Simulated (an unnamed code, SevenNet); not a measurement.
## 1T (CdI2-type) HfTe2: lattice parameter c by level of theory

No measured value is used here.

```json
[
 {"level (code)": "SevenNet-l3i5", "value (Å)": "6.935"},
 {"level (code)": "LDA (unnamed code)", "value (Å)": "6.507"},
 {"level (code)": "PBE (unnamed code)", "value (Å)": "7.206"},
 {"level (code)": "RPBE (unnamed code)", "value (Å)": "9.043"},
 {"level (code)": "PBE-D4 (unnamed code)", "value (Å)": "6.627"},
 {"level (code)": "PBEsol-D3(BJ) (unnamed code)", "value (Å)": "6.405"},
 {"level (code)": "HSE06 (unnamed code)", "value (Å)": "7.157"}
]
```

Density-functional levels without +SOC have no spin–orbit coupling. SevenNet-l3i5, LDA, PBE, RPBE, PBE-D4, PBEsol-D3(BJ), HSE06: the relaxation could not lower the start's symmetry, so the cell can be a saddle point above a distorted one. LDA: LDA has no dispersion term either, though it tends to give short spacings of layers, chains or molecules. PBE, RPBE, HSE06: the cell comes from a level without a dispersion term, which matters for the spacing of layers, chains or molecules. HSE06 ran at a lower cutoff and on a coarser k mesh (9×9×4 against 18×18×8 for the other density-functional levels), and its soft c axis is not settled finely enough to rank it against PBE. The unnamed code's density-functional and Hartree–Fock values are scalar-relativistic unless marked +SOC, with PAW data made under PBE.

Machine-learned potentials (SevenNet-l3i5) are trained on DFT data: a solid inside that data is no test of them.

The unnamed code is a first-principles code.
